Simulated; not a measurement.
Geometry optimisation, RKS PBE0-D4/6-31G* in the program.

The input (input.yaml):

```yaml
crystal:
  periodic: [false, false, false]
  atoms:
    - { symbol: Cl, position_ang: [-0.0268, -0.5568, -3.5794] }
    - { symbol: H, position_ang: [-0.141, -0.5755, -2.2356] }
    - { symbol: C, position_ang: [-0.8582, -0.7108, 0.4177] }
    - { symbol: C, position_ang: [-0.4399, -0.0199, 1.5156] }
    - { symbol: "N", position_ang: [0.5979, 0.7598, 1.0886] }
    - { symbol: C, position_ang: [0.7624, 0.5215, -0.2274] }
    - { symbol: "N", position_ang: [-0.0974, -0.3659, -0.6545] }
    - { symbol: H, position_ang: [-1.646, -1.4302, 0.3288] }
    - { symbol: H, position_ang: [-0.7823, -0.0166, 2.5298] }
    - { symbol: H, position_ang: [1.1245, 1.4052, 1.6552] }
    - { symbol: H, position_ang: [1.5068, 0.9892, -0.8388] }
basis:
  gaussian: { orbitals: "6-31G*" }
hamiltonian:
  xc: pbe0
  dispersion: d4
relax:
  f_tol: 0.02
  max_steps: 40
```

Launched with:

```bash
$ dft run input.yaml --threads 2 --pin off --max-ram 3072MiB --backend cpu --events-out ev --progress --plain --runs-dir out
```

**Question.** Where does it end, and by what steps?

**Answer.** The forces met the threshold. After 8 steps the energy has fallen by 0.031 eV; Cl1 moved furthest, 0.36 Å.

| step | energy less start (eV) | largest force component (eV/Å) | accepted |
| --- | --- | --- | --- |
| 0 | 0.0000 | 0.472 | yes |
| 1 | -0.0215 | 0.108 | yes |
| 2 | -0.0254 | 0.099 | yes |
| 3 | -0.0275 | 0.111 | yes |
| 4 | -0.0296 | 0.096 | yes |
| 5 | -0.0308 | 0.054 | yes |
| 6 | -0.0311 | 0.034 | yes |
| 7 | -0.0313 | 0.022 | yes |
| 8 | -0.0313 | 0.018 | yes |

```xyz
11
Properties=species:S:1:pos:R:3
Cl -0.164 -0.891 -3.590
H -0.156 -0.598 -2.254
C -0.851 -0.649 0.348
C -0.431 -0.057 1.507
N 0.614 0.756 1.142
C 0.788 0.635 -0.193
N -0.084 -0.208 -0.697
H -1.651 -1.359 0.199
H -0.769 -0.137 2.529
H 1.155 1.341 1.759
H 1.547 1.166 -0.750
```

Whether the end is a true minimum wasn't checked by a vibrational analysis.

The run took 52 s on 2 threads of Arm Neoverse N1, on a shared host, peak memory 0.23 GiB.
